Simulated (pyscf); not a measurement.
## Routes from `[OH][Si]([OH])([OH])[F]` + `[FH]`

Candidate steps break at most two bonds and form at most two. Each was searched with GFN2-xTB (tblite) first. Single points on ωB97X-D3(BJ)/def2-SVP structures (PySCF, gas phase). Energies: ωB97M-D3(BJ)/def2-TZVP, eV, from the separated reactants, singlet surface; ΔG‡ with ideal gas, 1 atm, RRHO with modes under 100 cm⁻¹ raised to 100, one conformer, R ln 2 for chiral ones without a mode under 150 cm⁻¹.

```
products                              type   ΔE‡     ΔE  ΔG‡ 298 K  ΔG‡ 900 K  ν‡ (cm⁻¹)
--------------------  --------------------  ----  -----  ---------  ---------  ---------
HO–Si(OH)(F)–F + H₂O  four-centre exchange  0.45  -0.40       0.95       2.00       612i
HO–Si(OH)(OH)–F + HF  four-centre exchange  1.48   0.00       1.81       2.71      2193i
```

Row 1: On the reactant side the descent ends in a bound adduct, 0.35 eV under the separated species and 0.82 eV under the saddle at ωB97X-D3(BJ)/def2-TZVP. On the product side the descent ends in an adduct with a O–Si contact, 0.37 eV over the separated species and 0.48 eV under the saddle at ωB97X-D3(BJ)/def2-TZVP. Row 2: A silanol OH and HF swap their hydrogens, so the products are the same species as the reactants. On the reactant side the descent ends in a complex (not fully relaxed), 0.34 eV under the separated species and 1.85 eV under the saddle at ωB97X-D3(BJ)/def2-TZVP. On the product side the descent ends in a complex, 0.32 eV under the separated species and 1.84 eV under the saddle at ωB97X-D3(BJ)/def2-TZVP. 

Plain bond fissions and candidates not yet searched are not listed, and one of them may be faster. Each barrier is that of the saddle found; lower ones may exist.
